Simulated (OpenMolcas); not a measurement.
# BH3 (borane) at HF/6-31G

We compute the energy of BH3 (borane). 

Program for the calculation: OpenMolcas 26.06.

### Step 1. The system as given

The species is BH3 (4 atoms), meant as a singlet with charge 0. SMILES: `B`. The B1–H3 distance was set to 2.984 Å, away from the relaxed value. At this shape the atoms don't form one bonded unit as the SMILES string has it.

Bond lengths: B1–H2 1.193 Å, B1–H4 1.193 Å. Angles: H2–B1–H4 120.0°.

### Step 2. The energy at HF/6-31G

step1.input reads:

```
* BH3 Hartree-Fock

&GATEWAY
  BASLIB=$CurrDir
  COORD
  4
  angstrom
  B        0.449042       1.719918      -0.077249
  H        1.417342       2.116718       0.496651
  H       -0.276200      -1.171800       0.043000
  H       -0.229258       2.479918      -0.699049
  BASIS=6-31G
  GROUP=NoSym

&SEWARD

&SCF
  PRORBITALS=1 1
```

The basis set 6-31G is read from a file made from the Basis Set Exchange's data (not shown).

Launch:

```bash
$ export MOLCAS_MEM=1860
$ pymolcas step1.input > step1.log
```

The log of the run:

```text
--- Start Module: gateway ---

                                              &GATEWAY

                       available to each process: 1.9 GB of memory, 1 thread

 Basis Set     1 Label: B.6-31G
 Basis set is read from library:.
 basistype.tbl is not found

 Basis Set     2 Label: H.6-31G
 Basis set is read from library:.
 basistype.tbl is not found

++    Symmetry information:
      ---------------------

                    Character Table for C1

                             E
                    a        1  x, y, xy, Rz, z, xz, Ry, yz, Rx, I
--

++    Basis set information:
      ----------------------

      Basis set label: B.6-31G.........

      Electronic valence basis set:
      ------------------
      Associated Effective Charge   5.000000 au
      Associated Actual Charge      5.000000 au
      Nuclear Model: Point charge

      Shell  nPrim  nBasis  Cartesian Spherical Contaminant
         s      10       3        X
         p       4       2        X

      Basis set label: H.6-31G.........

      Electronic valence basis set:
      ------------------
      Associated Effective Charge   1.000000 au
      Associated Actual Charge      1.000000 au
      Nuclear Model: Point charge

      Shell  nPrim  nBasis  Cartesian Spherical Contaminant
         s       4       2        X
--

++    Molecular structure info:
      -------------------------

                    ************************************************
                    **** Cartesian Coordinates / bohr, angstrom ****
                    ************************************************

     Center  Label                x              y              z                     x              y              z
        1      B1               0.848566       3.250174      -0.145979              0.449042       1.719918      -0.077249
        2      H2               2.678388       4.000017       0.938534              1.417342       2.116718       0.496651
        3      H3              -0.521942      -2.214381       0.081258             -0.276200      -1.171800       0.043000
        4      H4              -0.433235       4.686366      -1.321011             -0.229258       2.479918      -0.699049

                    ***************************************
                    *    InterNuclear Distances / bohr    *
                    ***************************************

               1 B1            2 H2            3 H3            4 H4
    1 B1       0.000000
    2 H2       2.255368        0.000000
    3 H3       5.638377        7.042428        0.000000
    4 H4       2.255296        3.906254        7.042339        0.000000

                    *******************************************
                    *    InterNuclear Distances / angstrom    *
                    *******************************************

               1 B1            2 H2            3 H3            4 H4
    1 B1       0.000000
    2 H2       1.193489        0.000000
    3 H3       2.983701        3.726692        0.000000
    4 H4       1.193451        2.067100        3.726645        0.000000

                    **************************************
                    *    Valence Bond Angles / degree    *
                    **************************************
                          Atom centers                 Phi
                      2 H2       1 B1       4 H4       120.00
--

            Nuclear Potential Energy              5.86071174 au

--- Stop Module: gateway /rc=_RC_ALL_IS_WELL_ ---

--- Start Module: seward ---

                                              &SEWARD

                       available to each process: 1.9 GB of memory, 1 thread

               SEWARD will generate:
                  Multipole Moment integrals up to order  2
                  Kinetic Energy integrals
                  Nuclear Attraction integrals (point charge)
                  One-Electron Hamiltonian integrals
                  Velocity integrals
                  Orbital angular momentum around (  0.7895   3.0147  -0.1362 )
                  Velocity quadrupole around (  0.7895   3.0147  -0.1362 )
                  Two-Electron Repulsion integrals

                   Integrals are discarded if absolute value <: 1.00E-14
                   Integral cutoff threshold is set to       <: 1.00E-16

            Nuclear Potential Energy              5.86071174 au

      Basis set specifications :
      Symmetry species         a
      Basis functions           15

--- Stop Module: seward /rc=_RC_ALL_IS_WELL_ ---

--- Start Module: scf ---

                                                &SCF

                       available to each process: 1.9 GB of memory, 1 thread

++    Input section:
      --------------

      Header of the integral files:

      Cartesian coordinates in angstrom:
      -----------------------------------------------------
      No.  Label        X            Y            Z
      -----------------------------------------------------
       1   B1         0.44904200   1.71991800  -0.07724900
       2   H2         1.41734200   2.11671800   0.49665100
       3   H3        -0.27620000  -1.17180000   0.04300000
       4   H4        -0.22925800   2.47991800  -0.69904900
      -----------------------------------------------------
      Nuclear repulsion energy =    5.86071174
--

++    Orbital specifications:
      -----------------------

      Symmetry species               1
                                     a
      Frozen orbitals                0
      Occupied orbitals              4
      Secondary orbitals            11
      Deleted orbitals               0
      Total number of orbitals      15
      Number of basis functions     15
--

      Molecular charge                           0.000

++    Optimization specifications:
      ----------------------------

      SCF Algorithm: Conventional
      Minimized density differences are used
      Number of density matrices in core                 5
      Maximum number of NDDO SCF iterations            400
      Maximum number of HF SCF iterations              400
      Threshold for SCF energy change             1.00E-09
      Threshold for density matrix                1.00E-04
      Threshold for Fock matrix                   1.50E-04
      Threshold for linear dependence             1.00E-09
      Threshold at which DIIS is turned on        1.50E-01
      Maximum depth in the DIIS procedure                5
      Maximum depth in the BFGS Hessian update          30
      Threshold at which QNR/C2DIIS is turned on  7.50E-02
      Threshold for Norm(delta) (QNR/C2DIIS)      1.00E-03
      All orbitals punched on: SCFORB
--

      Input vectors read from INPORB
      Orbital file label: *Guess orbitals

++ Convergence information
                                   SCF        iterations: Energy and convergence statistics

Iter     Tot. SCF        One-elec.       Two-elec.     Energy      Max Dij or  Max Fij      DNorm      TNorm      AccCon     Time
         Energy          Energy          Energy        Change      Delta Norm                                                in Sec.
   1   -25.853211189   -43.724828865    12.010905935   0.00E+00    9.51E-01*   2.32E-01*    2.87E+00   1.33E+01   None         0.
   2   -25.947959466   -47.122558400    15.313887193  -9.47E-02*   3.18E-01*   1.07E-01*    1.90E+00   1.50E+01   EDIIS        0.
   3   -26.135424956   -45.061486520    13.065349823  -1.87E-01*   2.30E-01*   3.80E-02*    6.87E-01   1.39E+01   EDIIS        0.
   4   -26.143315109   -45.601852303    13.597825452  -7.89E-03*   1.52E-01*   2.25E-02*    1.27E-01   1.42E+01   EDIIS        0.
   5   -26.145573522   -45.294181078    13.287895816  -2.26E-03*   6.92E-02*   9.67E-03*    6.40E-02   1.40E+01   EDIIS        0.
   6   -26.146151334   -45.450335831    13.443472756  -5.78E-04*   6.53E-03*   3.95E-03*    6.17E-03   1.41E+01   c2DIIS       0.
   7   -26.146355227   -45.393014408    13.385947440  -2.04E-04*   1.10E-03*   6.14E-04*    8.11E-04   1.41E+01   QNRc2DIIS    0.
   8   -26.146357179   -45.397266205    13.390197285  -1.95E-06*   6.67E-04    2.01E-04*    1.77E-04   1.41E+01   QNRc2DIIS    0.
   9   -26.146357554   -45.395703693    13.388634398  -3.75E-07*   4.62E-05    1.16E-05     1.42E-05   1.41E+01   QNRc2DIIS    0.
  10   -26.146357556   -45.395615619    13.388546322  -1.84E-09*   5.44E-06    2.20E-06     7.48E-05   1.41E+01   QNRc2DIIS    0.
  11   -26.146357556   -45.395616661    13.388547364  -4.11E-11    3.63E-07    1.10E-07     3.30E-05   1.41E+01   QNRc2DIIS    0.

       Convergence after  11 Iterations
--

 *****************************************************************************************************************************
 *                                             SCF/KS-DFT Program, Final results                                             *
 *                                                       Final Results                                                       *
 *****************************************************************************************************************************

::    Total SCF energy                                -26.1463575559
      One-electron energy                             -45.3956166608
      Two-electron energy                              13.3885473638
      Nuclear repulsion energy                          5.8607117410
      Kinetic energy (interpolated)                    25.9902443318
      Virial theorem                                    1.0060066086
      Total spin, S(S+1)                                0.0000000000
      Total spin, S                                     0.0000000000
      Max non-diagonal density matrix element           0.0000004247
      Max non-diagonal Fock matrix element              0.0000000442

      All orbitals with orbital energies smaller than  E(LUMO)+0.5 are printed

++    Molecular orbitals:
      -------------------

      Title: SCF orbitals

      Molecular orbitals for symmetry species 1: a

          Orbital            1         2         3         4         5         6         7         8
          Energy           -7.7380   -0.7284   -0.5582   -0.2847   -0.0017    0.0414    0.2746    0.2966
          Occ. No.          2.0000    2.0000    2.0000    2.0000    0.0000    0.0000    0.0000    0.0000

--

++    Molecular charges:
      ------------------

      Mulliken charges per centre and basis function type
      ---------------------------------------------------

                B1      H2      H3      H4
      1s       3.1655  1.0282  1.2243  1.0282
      2px      0.5919  0.0000  0.0000  0.0000
      2pz      0.2919  0.0000  0.0000  0.0000
      2py      0.6699  0.0000  0.0000  0.0000
      Total    4.7192  1.0282  1.2243  1.0282

      N-E      0.2808 -0.0282 -0.2243 -0.0282

      Total electronic charge=    8.000000

      Total            charge=   -0.000000
--

++    Molecular properties:
      ---------------------

      Charge (e):
                      =   -0.0000
      Dipole Moment (debye):
      Origin of the operator (angstrom)=    0.4178    1.5953   -0.0721
                   X=  8.5637E-01               Y=  3.4145E+00               Z= -1.4207E-01           Total=  3.5231E+00
      Quadrupole Moment (debye*angstrom):
      Origin of the operator (angstrom)=    0.4178    1.5953   -0.0721
                  XX= -9.7170E+00              XY= -1.9454E+00              XZ= -6.8032E-01              YY= -1.6852E+01
                  YZ=  5.3126E-01              ZZ= -8.6836E+00
      In traceless form (debye*angstrom)
                  XX=  3.0506E+00              XY= -2.9181E+00              XZ= -1.0205E+00              YY= -7.6513E+00
                  YZ=  7.9689E-01              ZZ=  4.6007E+00
--

--- Stop Module: scf /rc=_RC_ALL_IS_WELL_ ---

.##################.
.# Happy landing! #.
.##################.

    Timing: Wall=1.34 User=1.02 System=0.32
```

It took 1.6 s on 1 thread of Arm Neoverse V1, shared host; peak memory 0.37 GiB.

### Step 3. What came out

At HF/6-31G:

```
     quantity         value
 total energy  -26.14636 Eh
dipole moment        3.52 D
  HOMO energy      -7.75 eV
  LUMO energy      -0.05 eV
HOMO–LUMO gap       7.70 eV
```

One bond is far stretched, which a spin-restricted single reference describes badly; a broken-symmetry solution may lie lower. Mulliken charges run from -0.22 on H3 to +0.28 on B1.
